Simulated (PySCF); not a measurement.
Isomers of C3H3N.

All values: PBE0/pcSseg-1 (PySCF) at PBE0-D3(BJ)/def2-SVP geometries, gas phase, one conformer each.

(1) Rank by LUMO energy, highest first.
A. `C=C[N+]#[C-]`
B. `[H]/N=C\C#C`
C. `C=CC#N`

(2) Rank by dipole moment, lowest first.
A. `[C-]#[N+]C=C`
B. `[H]/N=C\C#C`
C. `[H]/N=C/C#C`
D. `C=CC#N`

Results:

(1) A (-1.36 eV), B (-1.57 eV), C (-1.73 eV).

(2) C (2.00 D), B (2.33 D), A (3.39 D), D (3.99 D).

All values together:

```csv
SMILES,μ (D),HOMO (eV),LUMO (eV),lowest IAO charge (e),highest IAO charge (e),lowest Hirshfeld charge (e),highest Hirshfeld charge (e)
[H]/N=C\C#C,2.33,-8.18,-1.57,-0.394 (N),+0.252 (H),-0.208 (N),+0.111 (H)
[H]/N=C/C#C,2.00,-8.12,-1.47,-0.396 (N),+0.255 (H),-0.209 (N),+0.117 (H)
[C-]#[N+]C=C,3.39,-8.15,-1.36,-0.291 (C),+0.174 (H),-0.082 (C),+0.070 (H)
C=CC#N,3.99,-8.46,-1.73,-0.244 (C),+0.182 (H),-0.213 (N),+0.076 (C)
```

Cost: 4 timed runs behind this (PBE0/pcSseg-1 NMR shielding; inputs of 7 atoms) took 2.9 to 5.4 s of wall time each, on one thread of Arm Neoverse V1 or Intel Xeon Platinum 8259CL (where recorded). Some hosts were shared with other jobs, which can slow a run.
